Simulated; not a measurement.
Input (CCSD(T,full)/cc-pwCVTZ):
A basis named .json is the Basis Set Exchange file of that set.

Input:
```yaml
crystal:
  periodic: [false, false, false]
  atoms:
    - {symbol: C, position_ang: [1.32387517, -0.33985083, 0.00171701]}
    - {symbol: C, position_ang: [0.13350059, 0.54571857, -0.00149199]}
    - {symbol: N, position_ang: [-1.30429584, -0.04547649, -0.00059978]}
    - {symbol: H, position_ang: [1.36721107, -0.97230732, 0.90415822]}
    - {symbol: H, position_ang: [1.36821965, -0.97747849, -0.89702872]}
    - {symbol: H, position_ang: [0.12900011, 1.20414918, -0.88342468]}
    - {symbol: H, position_ang: [0.12801455, 1.20920228, 0.87663992]}
    - {symbol: H, position_ang: [-1.30375831, -0.68794311, 0.79374403]}
    - {symbol: H, position_ang: [-1.30287079, -0.69249357, -0.79124042]}
basis:
  gaussian:
    orbitals: cc-pwCVTZ.json
total_charge: -1
magnetization: {spin_polarized: false}
correlation: {method: ccsd_t, frozen_orbitals: {C: 0, H: 0, N: 0}}
```

Output:

```
Functional definition: HF
integrals: 0.99 GiB planned
1222 factors; integrals over basis functions are off by at most 1.1e-3 eV
mean field: 0.73 GiB planned
mean field evaluation 1: about -3633.5587 eV, gradient 2.7e1 eV
mean field evaluation 2: about -3633.5605 eV, gradient 2.7e1 eV
mean field evaluation 4: about -3635.6494 eV, gradient 3.3e0 eV
mean field evaluation 8: about -3635.6895 eV, gradient 2.8e-1 eV
mean field evaluation 16: about -3633.5582 eV, gradient 2.7e1 eV
mean field -3635.68996704 eV, -133.6091419295 hartree, gradient 1.8e-6 eV, S^2 0.000000; 0 other end points of the search recorded, 0 dependent functions left out
reference -3635.68996704 eV, -133.6091419295 hartree; 13, 13 occupied and 200, 200 virtual orbitals, 1222 factors
second order -20.23533073 eV of doubles, -0.00000000 eV of singles
coupled cluster: 2.23 GiB planned
cycle   1  -20.61116905 eV  change   -3.8e-1 eV  update   8.6e-2
cycle   2  -21.03555621 eV  change   -4.2e-1 eV  update   2.4e-2
cycle   3  -21.11873556 eV  change   -8.3e-2 eV  update   1.4e-2
cycle   4  -21.11260428 eV  change    6.1e-3 eV  update   4.7e-3
cycle   5  -21.11158252 eV  change    1.0e-3 eV  update   3.3e-3
cycle   6  -21.11231105 eV  change   -7.3e-4 eV  update   1.3e-3
cycle   7  -21.11182982 eV  change    4.8e-4 eV  update   5.5e-4
cycle   8  -21.11160825 eV  change    2.2e-4 eV  update   2.1e-4
cycle   9  -21.11166732 eV  change   -5.9e-5 eV  update   1.1e-4
cycle  10  -21.11164401 eV  change    2.3e-5 eV  update   4.2e-5
cycle  11  -21.11168575 eV  change   -4.2e-5 eV  update   1.7e-5
cycle  12  -21.11169016 eV  change   -4.4e-6 eV  update   4.9e-6
perturbative correction -0.76024254 eV, -0.0279383980 hartree
Total energy: -3657.56189974 eV, -134.4129206308 hartree
```
